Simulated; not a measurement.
**AlC₂, quartet: the ladder up to RCCSDT(Q)**

Geometry: that of the AlC2, doublet, kept fixed.

```tsv
atom	x (Å)	y (Å)	z (Å)
Al	0.0000	0.0000	1.6697
C	0.0000	0.0000	-0.2129
C	0.0000	0.0000	-1.4568
```

Basis cc-pVDZ. Correlated methods freeze the noble-gas cores, which leaves 11 electrons in 39 orbitals. Prefix R: restricted or restricted open-shell reference; prefix U: unrestricted.

Full CI isn't at hand for all of this; RCCSDT(Q) serves as the reference, and is uncertain by about the last step of the cluster series. The frozen core follows each run's orbitals, which can shift R against U totals by a few meV.

Unrestricted rows (U) aren't spin-pure: their determinants' ⟨S²⟩ exceeds S(S+1) by up to 0.48, so they mix in states of higher spin. HF rows are the lowest solutions found. Coupled cluster chose its determinant by trial CCSD, here up to 0.10 eV above the lowest Hartree–Fock solution of its kind, and MP2 stands on that determinant too. For open shells CISD is restricted-active-space CI with the open shells as a complete middle space.

The UHF ⟨S²⟩ is 4.230, the T1 diagnostic (RCCSD) is 0.0360 and the largest doubles amplitude (RCCSD) is 0.083. The T1 diagnostic (UCCSD) is 0.0671.

```csv
level,E − E(determinant under the R cluster runs) (eV)
UHF,-0.6171
RMP2,-6.8096
UMP2,-6.1952
RCCSD,-7.3222
UCCSD,-7.3348
RCCSD(T),-7.7083
UCCSD(T),-7.6759
```

Question: Estimate how far RCCSDT(Q) in cc-pVDZ lies from RCCSD(T). The table doesn't fix it; the size of (T) and the diagnostics are the guide.

Answer: RCCSDT(Q) in cc-pVDZ lies 7.0 kJ/mol below RCCSD(T), which is 19 % of the (T) step (-37.2 kJ/mol). T1 is raised, but (T) still catches most of what CCSD lacks. The miss exceeds 1 kcal/mol.

The other levels:

```json
{"level": "RHF†", "E − E(RCCSDT(Q)) (kJ/mol)": "741.2", "share of correlation (%)": "–", "wall time": "–"}
{"level": "CISD†", "E − E(RCCSDT(Q)) (kJ/mol)": "145.9", "share of correlation (%)": "–", "wall time": "15 s"}
{"level": "BCCD(T)", "E − E(RCCSDT(Q)) (kJ/mol)": "7.2", "share of correlation (%)": "99.05", "wall time": "18 s"}
{"level": "RCCSDT", "E − E(RCCSDT(Q)) (kJ/mol)": "4.1", "share of correlation (%)": "99.45", "wall time": "–"}
{"level": "UCCSDT", "E − E(RCCSDT(Q)) (kJ/mol)": "3.9", "share of correlation (%)": "99.49", "wall time": "–"}
{"level": "UCCSDT(Q)", "E − E(RCCSDT(Q)) (kJ/mol)": "0.1", "share of correlation (%)": "99.99", "wall time": "63 s"}
```

A dagger marks rows that describe another state than the reference (another or a broken symmetry, a higher spin or other natural occupations), so the difference isn't the method's error.

The correlation energy at RCCSDT(Q), counted from the determinant under the R cluster runs, is -7.781 eV. That run took 69 s on 1 thread of AMD EPYC, shared host.

Times hold each run's SCF and search for its determinant on a shared host, so for small cases they say little of a method's own cost; they ran on 1 thread of AMD EPYC.
